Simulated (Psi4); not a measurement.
# PBE0/def2-TZVP run of AlH3 (SMILES [AlH3])

Aim: the vertical electron affinity of AlH3 at PBE0/def2-TZVP, from 2 runs. 

Program for the calculation: Psi4 1.11.

4 further runs of the same task are left out: 4 set aside as unsound or not needed. Runs told in other sessions of the task aren't counted.

### Step 1. The molecule

AlH3 has 4 atoms, charge 0, and is taken as a singlet. SMILES: `[AlH3]`. The coordinates come from a PBE0-D4/def2-TZVP relaxation.

Bond lengths: Al1–H2 1.586 Å, Al1–H3 1.586 Å, Al1–H4 1.586 Å. Angles: H2–Al1–H3 120.0°, H2–Al1–H4 120.0°, H3–Al1–H4 120.0°.

### Step 2. A single-point energy at PBE0/def2-TZVP

alh3.py

```python
import psi4

psi4.set_memory('1600 MB')
psi4.set_num_threads(1)
psi4.set_output_file('psi4.out', False)

geom = psi4.geometry("""
0 1
Al     0.013700    -0.014800    -0.005100
H      0.633200     0.670900     1.283600
H     -1.340800    -0.832000     0.105100
H      0.749400     0.115700    -1.403900
units angstrom
symmetry c1
""")

psi4.set_options(dict(basis='def2-TZVP', puream=True, scf_type='pk', dft_radial_points=99, dft_spherical_points=590))

e = psi4.energy('pbe0')
print(f'total energy {e:.8f} hartree = {e * 27.211386:.5f} eV')
for k, v in sorted(psi4.core.scalar_variables().items()):
    print(f'{k:45s} {v:18.10f}')
```

Launch:

```sh
$ python alh3.py
```

psi4.out:

```text
[...]
  Running in c1 symmetry.
[...]
  Nuclear repulsion =   13.592190814956911
[...]
  Multiplicity = 1
[...]
  Nalpha       = 8
  Nbeta        = 8
[...]
    Number of basis functions: 55
[...]
   @RKS iter   1:  -244.05707390979236   -4.23379e-01   4.12498e-03 ADIIS/DIIS
[...]
   @RKS iter   5:  -244.07871405315024   -1.29877e-07   9.77538e-07 DIIS
[...]
    Orbital Energies [Eh]
    ---------------------
    Doubly Occupied:
       1A    -56.148398     2A     -4.181029     3A     -2.716569
       4A     -2.707202     5A     -2.707202     6A     -0.433463
       7A     -0.315183     8A     -0.315172
[...]
  @RKS Final Energy:  -244.07871405315024
   => Energetics <=
    Nuclear Repulsion Energy =             13.5921908149569113
    One-Electron Energy =                -365.7851002155857714
    Two-Electron Energy =                 122.9321193515423118
    DFT Exchange-Correlation Energy =     -14.8179240040636699
    Empirical Dispersion Energy =           0.0000000000000000
    VV10 Nonlocal Energy =                  0.0000000000000000
    Total Energy =                       -244.0787140531502359
[...]
 Multipole Moments:
 ------------------------------------------------------------------------------------
     Multipole            Electronic (a.u.)      Nuclear  (a.u.)        Total (a.u.)
 ------------------------------------------------------------------------------------
 L = 1.  Multiply by 2.5417464519 to convert [e a0] to [Debye]
 Dipole X            :         -0.0010433            0.0006119           -0.0004314
 Dipole Y            :          0.0014744           -0.0008742            0.0006002
 Dipole Z            :         -0.0001318            0.0000874           -0.0000444
 Magnitude           :                                                    0.0007405
[...]
```

The script printed:

```text
total energy -244.07871405 hartree = -6641.72010 eV
CURRENT ENERGY                                   -244.0787140532
CURRENT REFERENCE ENERGY                         -244.0787140532
DD SOLVATION ENERGY                                 0.0000000000
DFT FUNCTIONAL TOTAL ENERGY                      -244.0787140532
DFT TOTAL ENERGY                                 -244.0787140532
DFT VV10 ENERGY                                     0.0000000000
DFT XC ENERGY                                     -14.8179240041
GRID ELECTRONS ALPHA                                8.0000000068
GRID ELECTRONS BETA                                 8.0000000068
GRID ELECTRONS TOTAL                               16.0000000136
NUCLEAR REPULSION ENERGY                           13.5921908150
ONE-ELECTRON ENERGY                              -365.7851002156
PCM POLARIZATION ENERGY                             0.0000000000
PE ENERGY                                           0.0000000000
SCF ITERATION ENERGY                             -244.0787140532
SCF ITERATIONS                                      5.0000000000
SCF TOTAL ENERGY                                 -244.0787140532
TWO-ELECTRON ENERGY                               122.9321193515
XC GRID RADIAL POINTS                              99.0000000000
XC GRID SPHERICAL POINTS                          590.0000000000
XC GRID TOTAL POINTS                           224543.0000000000
```

It took 5.1 s on 1 thread of AMD EPYC 7B13 (Zen 3), shared host; peak memory 0.57 GiB.

### Step 3. The doublet anion at the same level

alh3.py

```python
import psi4

psi4.set_memory(1600000000)
psi4.set_num_threads(1)
psi4.core.set_output_file('alh3.out', False)

geom = psi4.geometry("""
-1 2
Al     0.013700    -0.014800    -0.005100
H      0.633200     0.670900     1.283600
H     -1.340800    -0.832000     0.105100
H      0.749400     0.115700    -1.403900
symmetry c1
""")

psi4.set_options({
    'basis': 'def2-TZVP',
    'reference': 'uks',
    'puream': True,
    'scf_type': 'pk',
    'dft_radial_points': 99,
    'dft_spherical_points': 590,
    'maxiter': 100,
})

e_tot, wfn = psi4.energy("pbe0", molecule=geom, return_wfn=True)
print('E =', round(e_tot, 9))
```

Launch:

```sh
$ python alh3.py
```

alh3.out:

```text
[...]
  Running in c1 symmetry.
[...]
  Nuclear repulsion =   13.592190814956911
[...]
  Multiplicity = 2
[...]
  Nalpha       = 9
  Nbeta        = 8
[...]
    Number of basis functions: 55
[...]
   @UKS iter   1:  -244.00388757776958   -3.70192e-01   5.88635e-03 ADIIS/DIIS
[...]
   @UKS iter   7:  -244.08315763249476   -3.32541e-08   4.54958e-07 DIIS
[...]
   @S^2 Observed:                7.555950764E-01
[...]
    Orbital Energies [Eh]
    ---------------------
    Alpha Occupied:
       1A    -55.895841     2A     -3.930142     3A     -2.464042
       4A     -2.458019     5A     -2.458019     6A     -0.217826
       7A     -0.100609     8A     -0.100600     9A      0.061933
    Alpha Virtual:
      10A      0.220091    11A      0.229472    12A      0.229478
      13A      0.305358    14A      0.336051    15A      0.336053
      16A      0.361251    17A      0.361256    18A      0.401792
      19A      0.451854    20A      0.482298    21A      0.482309
      22A      0.574172    23A      0.678652    24A      0.678661
      25A      0.884087    26A      0.919252    27A      0.923603
[...]
  @UKS Final Energy:  -244.08315763249476
   => Energetics <=
    Nuclear Repulsion Energy =             13.5921908149569113
    One-Electron Energy =                -369.5924921722101999
    Two-Electron Energy =                 126.8672936998315919
    DFT Exchange-Correlation Energy =     -14.9501499750730709
    Empirical Dispersion Energy =           0.0000000000000000
    VV10 Nonlocal Energy =                  0.0000000000000000
    Total Energy =                       -244.0831576324947889
  UHF NO Occupations:
  HONO-2 :    7  A 1.9997029
  HONO-1 :    8  A 1.9977946
[...]
 Multipole Moments:
 ------------------------------------------------------------------------------------
     Multipole            Electronic (a.u.)      Nuclear  (a.u.)        Total (a.u.)
 ------------------------------------------------------------------------------------
 L = 1.  Multiply by 2.5417464519 to convert [e a0] to [Debye]
 Dipole X            :         -0.0004161            0.0006119            0.0001958
 Dipole Y            :          0.0004496           -0.0008742           -0.0004246
 Dipole Z            :          0.0001106            0.0000874            0.0001980
 Magnitude           :                                                    0.0005078
[...]
```

On the terminal:

```text
E = -244.083157632
```

It took 8.1 s on 1 thread of AMD EPYC 7B13 (Zen 3), shared host; peak memory 0.57 GiB.

### Step 4. Results

Level: PBE0/def2-TZVP.

| quantity | value |
| --- | --- |
| singlet AlH3: total energy | -244.07871 Eh |
| singlet AlH3: dipole moment | 0.00 D |
| singlet AlH3: HOMO energy | -8.58 eV |
| singlet AlH3: LUMO energy | -1.75 eV |
| singlet AlH3: HOMO–LUMO gap | 6.83 eV |
| doublet anion: total energy | -244.08316 Eh |
| doublet anion: HOMO energy (highest over α and β) | 1.69 eV |
| doublet anion: LUMO energy (lowest over α and β) | 4.32 eV |
| doublet anion: ⟨S²⟩ | 0.756 |
| vertical electron affinity (to the doublet anion) | 0.121 eV |

**Reading.** At fixed nuclei the extra electron is bound by 0.12 eV (11.7 kJ/mol). The basis has no diffuse functions, so the error can be as large as this value. The HOMO (doublet anion) lies at positive energy, 1.69 eV, from the functional's self-interaction, a short basis or an electron that isn't bound; only total energies against the neutral tell.
